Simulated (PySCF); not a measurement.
Compound: C4H9NO.
Numbering: `[CH3:1][CH:2]([CH3:3])[C:4]([NH2:5])=[O:6]` (hydrogens: H7, H8, H9 on C1; H10 on C2; H11, H12, H13 on C3; H14, H15 on N5)

Computed geometry: GFN2-xTB, gas phase.

Q: What internal coordinates does the optimisation give?

A: 
| bond | length (pm) | order |
| --- | --- | --- |
| C1–C2, C2–C3 | 152.8 | single |
| C2–C4 | 152.6 | single |
| C4–N5 | 135.6 | single |
| C4=O6 | 120.9 | double |
| C1–H7 and 5 like bonds | 108.8 | single |
| C2–H10 | 109.5 | single |
| N5–H14 | 100.7 | single |
| N5–H15 | 100.4 | single |

Bonds in one row agree within 1 pm and their mean is given. Orders are formal, as drawn. A selection of angles:
| angle | degrees |
| --- | --- |
| C2–C1–H7 | 109.8 |
| C2–C1–H9 | 111.2 |
| H7–C1–H8 | 108.6 |
| C1–C2–C3 | 110.9 |
| C1–C2–C4 | 107.8 |
| C1–C2–H10 | 109.2 |
| C3–C2–C4 | 110.0 |
| C4–C2–H10 | 109.1 |
| H12–C3–H13 | 108.1 |
| C2–C4–N5 | 114.0 |
| C2–C4–O6 | 124.1 |
| N5–C4–O6 | 121.9 |
| C4–N5–H14 | 118.8 |
| C4–N5–H15 | 122.6 |
| H14–N5–H15 | 118.6 |

Dihedral angles: C1–C2–C4–N5 85° (synclinal). The mirror-image conformer, all signs reversed, is as good.

Of the pairs four or more bonds apart, O6···H13 is among the closest relative to their van der Waals radii: 2.54 Å, 93 % of the sum of Bondi's values. N5 (amide nitrogen) is planar (angles 122.6°, 118.8° and 118.6°, sum 360.0°, 0.01 Å off the plane of its three neighbours).

Point group: C1 (no symmetry element, even within 0.4 Å). No frequency check. The numbers are those of one conformer (C1–C2–C4–N5 85°, C2–C4–N5–H -177° and 1°).

The PBE0/pcSseg-1 NMR shielding run behind this (15 atoms in its input) took 15 s of wall time on one thread of Intel Xeon at 2.3 GHz, with a peak memory of 0.77 GiB. The host was shared, so the time is rough.
